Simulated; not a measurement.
Compare A (`COC(C)(C)C`) with its isomer B (`CCCC(C)O`).

Computed with an electronic-structure code on PBE0-D4/def2-TZVP structures; ΔE is electronic, products minus reactants. CBS: MP2 limit from def2 TZ/QZ plus the TZ coupled-cluster correction, frozen cores. Functionals use def2-TZVPP. B3LYP here is the variant with VWN-RPA as its local correlation; programs differ in this. One conformer a species, not always the lowest.

Task: Which isomer does CCSD(T)/CBS put lower? Give the gap. (An estimate is asked.)

Result: The calculation gave: B, by 8.1 kcal/mol.

Task: Give E(B) − E(A) in kcal/mol with HF/def2-TZVPP, CCSD(T)/def2-TZVPP, LDA (SPW92), B3LYP-D4, r2SCAN-D4, PBE0-D4, CCSD(T)/def2-SVP. (Estimate.)

Result: Computed: HF/def2-TZVPP -8.6, CCSD(T)/def2-TZVPP -7.5, LDA (SPW92) -6.9, B3LYP-D4 -6.9, r2SCAN-D4 -7.1, PBE0-D4 -8.3, CCSD(T)/def2-SVP -6.3. None reverses the order clearly.

Largest T1 diagnostic: 0.010.

The D4 term adds +1.4 kcal/mol with B3LYP and +0.7 kcal/mol with PBE0; it sums over pairs of atoms, weighted by their polarisabilities, and B3LYP, whose exchange is more repulsive, gets the larger term. Leaving LDA and LC-ωPBE aside and taking each functional with its dispersion term where it has one, the values, not all of them listed here, spread over 2.4 kcal/mol, from PBE-QIDH to BLYP-D4. LDA lies +1.7 kcal/mol from PBE without D4.

Wall-clock times of runs on species here (18 atoms): CCSD(T)/def2-SVP single point (2 runs), 1.7 to 2.9 s each; PBE0-D4/def2-TZVPP single point (2 runs), 2.1 to 4.1 s each; B3LYP-D4/def2-TZVPP single point (2 runs), 3.3 to 4.3 s each; CCSD(T)/def2-TZVPP single point (2 runs), 9 to 11 s each. They ran on one NVIDIA H100 GPU, with 2 threads of AMD EPYC 7R13. The hosts and some GPUs were shared with other jobs. The program was a development build.
